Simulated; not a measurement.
System: anti-La2O3-type Mg₃Sb₂. Method: PBE (plane waves, PAW).

Run with plane-wave cutoff 520 eV, 12×12×6 k mesh (along the axes of the cell as run), perturbation theory, force constants from a 6×6×2 q mesh, scalar-relativistic PAW data made under PBE.

Q: Give the computed zero-point energy.

A: 
* **zero-point energy**: 0.027 eV/atom

Spin–orbit coupling is not included.
